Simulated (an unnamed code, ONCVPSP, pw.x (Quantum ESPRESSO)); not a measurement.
pw.x on sc At: one setting changed

Potential: optimised norm-conserving Vanderbilt (ONCV), ONCVPSP 4.0.1.1 (patched build), PBE; core [Kr] 4d10 4f14, reference 5s2 5p6 5d10 6s2 6p5; waves: 5s+6s: rc 1.35 bohr, ncon 3, nbas 7, qcut 9.4 1/bohr, 2 projectors; 5p+6p: rc 1.40 bohr, ncon 3, nbas 6, qcut 10 1/bohr, 2 projectors; 5d: rc 1.65 bohr, ncon 4, nbas 8, qcut 8 1/bohr, 3 projectors, debl 1.9 Ha; f scattering state at 0.12 Ha: rc 1.30 bohr, ncon 5, nbas 8, qcut 8.1 1/bohr, 1 projector; local part: polynomial inside 0.85 bohr (lpopt 4, dvloc0 6 Ha); core correction: Teter function, fcfact 3.5, rcfact 1.1.

The reference run (k-mesh 9³, cutoffs 95/380 Ry, Fermi–Dirac 0.01 Ry, mixing_beta 0.4, conv_thr 1e-9, no spin) gives 0.16 GPa at 46.337 Å³/atom, where all-electron LAPW gives 0.12 GPa. This run, with its own iteration cap, changes k-mesh shift to 1.

```
&control
  calculation='scf', prefix='x', pseudo_dir='./', outdir='./tmp', tstress=.true., disk_io='none'
/
&system
  ibrav=0, nat=1, ntyp=1, ecutwfc=95, ecutrho=380, nbnd=21,
  occupations='smearing', smearing='fd', degauss=0.01
/
&electrons
  conv_thr=1e-09, mixing_beta=0.4, electron_maxstep=60
/
ATOMIC_SPECIES
At 1.0 At.UPF
CELL_PARAMETERS angstrom
  3.59177650 0.00000000 0.00000000
  0.00000000 3.59177650 0.00000000
  0.00000000 0.00000000 3.59177650
ATOMIC_POSITIONS crystal
At 0.0000 0.0000 0.0000
K_POINTS automatic
9 9 9 1 1 1
```

```bash
pw.x < At.scf.in > At.scf.out
```

Question: How does the run end?

Answer: It converges in 7 iterations; the free energy moves by -18.8 meV/atom and the pressure by -0.11 GPa.

```
Message from routine setup:
     using ibrav=0 with symmetry is DISCOURAGED, use correct ibrav instead
     lattice parameter (alat)  =       6.7875  a.u.
     unit-cell volume          =     312.6976 (a.u.)^3
     number of electrons       =        25.00
     number of Kohn-Sham states=           21
     kinetic-energy cutoff     =      95.0000  Ry
     charge density cutoff     =     380.0000  Ry
     scf convergence threshold =      1.0E-09
     Exchange-correlation= PBE
     number of k points=    35  Fermi-Dirac smearing, width (Ry)=  0.0100
     iteration #  1     ecut=    95.00 Ry     beta= 0.40
     c_bands:  1 eigenvalues not converged
     c_bands:  1 eigenvalues not converged
     c_bands:  1 eigenvalues not converged
     total energy              =    -537.46768509 Ry
     estimated scf accuracy    <       0.00070962 Ry
     iteration #  2     ecut=    95.00 Ry     beta= 0.40
     total energy              =    -537.46779446 Ry
     estimated scf accuracy    <       0.00020147 Ry
     iteration #  3     ecut=    95.00 Ry     beta= 0.40
     total energy              =    -537.46781764 Ry
     estimated scf accuracy    <       0.00001337 Ry
     iteration #  4     ecut=    95.00 Ry     beta= 0.40
     total energy              =    -537.46781957 Ry
     estimated scf accuracy    <       0.00000030 Ry
     iteration #  5     ecut=    95.00 Ry     beta= 0.40
     total energy              =    -537.46781964 Ry
     estimated scf accuracy    <       0.00000021 Ry
     iteration #  6     ecut=    95.00 Ry     beta= 0.40
     total energy              =    -537.46781968 Ry
     estimated scf accuracy    <          3.6E-09 Ry
     iteration #  7     ecut=    95.00 Ry     beta= 0.40
     the Fermi energy is     7.7403 ev
!    total energy              =    -537.46781968 Ry
     estimated scf accuracy    <          4.5E-10 Ry
     smearing contrib. (-TS)   =      -0.00487532 Ry
     The total energy is F=E-TS. E is the sum of the following terms:
     one-electron contribution =    -413.05707412 Ry
     hartree contribution      =     187.38875508 Ry
     xc contribution           =     -50.53234210 Ry
     ewald contribution        =    -261.26228321 Ry
     convergence has been achieved in   7 iterations
          total   stress  (Ry/bohr**3)                   (kbar)     P=        0.54
     Message from routine punch:
     Nothing written, as per user request (disk_io='none')
```

The run took about 97 s on one core of a shared host (Neoverse-N1, 64 threads, 124 GiB, load 53).

The version of Quantum ESPRESSO was 7.5.
